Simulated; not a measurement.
Input (CCSD(T)/def2-TZVPPD):
A basis named .json is the Basis Set Exchange file of that set.

Input:
```yaml
crystal:
  periodic: [false, false, false]
  atoms:
    - {symbol: H, position_ang: [0.00000000, 0.00000000, 0.00000000]}
basis:
  gaussian:
    orbitals: def2-TZVPPD.json
total_charge: -1
magnetization: {spin_polarized: false}
correlation: {method: ccsd_t, electrons: outside_noble_gas}
scf: {lower_state_search: full}
```

End of the output:

```
mean field evaluation 4: about -12.6941 eV, gradient 1.0e-2 eV
mean field evaluation 8: about -12.6838 eV, gradient 1.2e0 eV
mean field -12.69407569 eV, -0.4664986772 hartree, gradient 6.2e-7 eV, S^2 0.000000; 0 other end points of the search recorded, 0 dependent functions left out
reference -12.69407569 eV, -0.4664986772 hartree; 1, 1 occupied and 16, 16 virtual orbitals, 80 factors
second order -0.69359827 eV of doubles, -0.00000000 eV of singles
coupled cluster: 0.03 GiB planned
cycle   1  -0.85264139 eV  change   -1.6e-1 eV  update   3.8e-2
cycle   2  -0.93274089 eV  change   -8.0e-2 eV  update   1.3e-2
cycle   3  -0.93510817 eV  change   -2.4e-3 eV  update   1.2e-3
cycle   4  -0.93543224 eV  change   -3.2e-4 eV  update   2.3e-4
cycle   5  -0.93535439 eV  change    7.8e-5 eV  update   3.5e-5
cycle   6  -0.93535533 eV  change   -9.4e-7 eV  update   3.5e-6
cycle   7  -0.93535782 eV  change   -2.5e-6 eV  update   9.2e-7
perturbative correction -0.00000000 eV, -0.0000000000 hartree
Total energy: -13.62943351 eV, -0.5008724430 hartree
```
